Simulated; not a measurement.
Spin states of ethylene, started from a rough parent molecule geometry. Each multiplicity (1, 3) was relaxed separately, from its own r2SCANh/def2-TZVP geometry; that of the singlet:

```xyz
6

C     -0.6601    -0.0403    -0.0044
C      0.6601     0.0402     0.0045
H     -1.2835     0.8337     0.1378
H     -1.1708    -0.9834    -0.1545
H      1.2835    -0.8337    -0.1379
H      1.1707     0.9833     0.1544
```

Charge 0. Energies are electronic, without zero-point terms. Runs at multiplicity 5 are not shown (unconverged, doubtful or too high), so this orders the listed states alone. The multiplicity alone is fixed; the spatial state is the one that the search reached.

Problem. Which multiplicity is lowest with frozen-core CCSD(T)/def2-TZVP (restricted for the singlet, unrestricted otherwise), and by how much?

Solution. Singlet < triplet. The singlet lies lowest; the triplet follows 67.9 kcal/mol above it.

```csv
state,ΔE (kcal/mol),<S²> of the reference,point group,bonding,Hessian
singlet,0.0,0.00,D2h,same bonds,minimum
triplet,67.9,2.01,D2d,same bonds,minimum
```

- singlet: Distances (Å): C1–C2 1.337, C1–H3 1.086, C1–H4 1.086, C2–H5 1.086, C2–H6 1.086; angles (°): C2–C1–H3 121.5, C2–C1–H4 121.5, H3–C1–H4 116.9, C1–C2–H5 121.5, C1–C2–H6 121.5, H5–C2–H6 116.9.
- triplet: Bonds (Å): C1–C2 1.456, C1–H3 1.087, C1–H4 1.087, C2–H5 1.087, C2–H6 1.087; angles (°): C2–C1–H3 121.5, C2–C1–H4 121.5, H3–C1–H4 117.0, C1–C2–H5 121.5, C1–C2–H6 121.5, H5–C2–H6 117.0.
